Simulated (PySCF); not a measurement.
Molecule: `C=COC=O`, C3H4O2.

Geometry:
```
atom   x (Å)   y (Å)   z (Å)
  C1  -1.688   0.481   0.200
  C2  -0.531  -0.172   0.170
  O3   0.647   0.499   0.385
  C4   1.797  -0.195   0.333
  O5   1.898  -1.366   0.121
  H6  -1.726   1.556   0.391
  H7  -2.618  -0.061   0.031
  H8  -0.417  -1.242  -0.016
  H9   2.639   0.501   0.521
```

Spin–spin couplings on one PBE0-D3(BJ)/def2-SVP geometry, PySCF, gas phase, non-relativistic, equivalent pairs averaged; isotopes ¹H; basis pcJ-1.

Reference values (Hz): ³J(H8,H7) = 6.4 (measured; solution (compiled); Pretsch, Buehlmann, Badertscher, Structure Determination of Organic Compounds, 4th ed., Springer 2009); ³J(H8,H6) = 13.9 (measured; solution (compiled); Pretsch, Buehlmann, Badertscher, Structure Determination of Organic Compounds, 4th ed., Springer 2009); ²J(H6,H7) = -1.7 (measured; solution (compiled); Pretsch, Buehlmann, Badertscher, Structure Determination of Organic Compounds, 4th ed., Springer 2009).

Question: How do the couplings (Hz) change with the functional? Times are CPU seconds on shared hosts with different chips, so compare them loosely.

Answer: 
| functional | functions | ³J(H8,H7) | ³J(H8,H6) | ²J(H6,H7) | mean abs. error | core-s |
| --- | --- | --- | --- | --- | --- | --- |
| LDA | 175 | 5.5 | 11.2 | 0.4 | 1.6 | 11 |
| PBE | 175 | 6.5 | 14.6 | -0.3 | 0.7 | 17 |
| KT2 | 175 | 7.9 | 19.6 | -2.3 | 2.6 | 18 |
| B3LYP | 175 | 7.5 | 15.8 | -0.6 | 1.4 | 23 |
| PBE0 | 175 | 7.5 | 15.7 | -2.5 | 1.2 | 20 |
| B97-2 | 175 | 6.5 | 13.9 | -1.2 | 0.2 | 20 |
| BHandHLYP | 175 | 9.6 | 18.5 | -3.8 | 3.3 | 14 |
| CAM-B3LYP | 175 | 8.0 | 15.7 | -1.2 | 1.3 | 26 |

Errors compare magnitudes, without vibrational corrections, and the largest couplings weigh most in the mean. Closest: B97-2; furthest: BHandHLYP. Left out for a near triplet instability: HF/pcJ-1.

Hardware for the timed runs behind this: one thread of Arm Neoverse V1 (where recorded). Some machines were shared with other jobs.
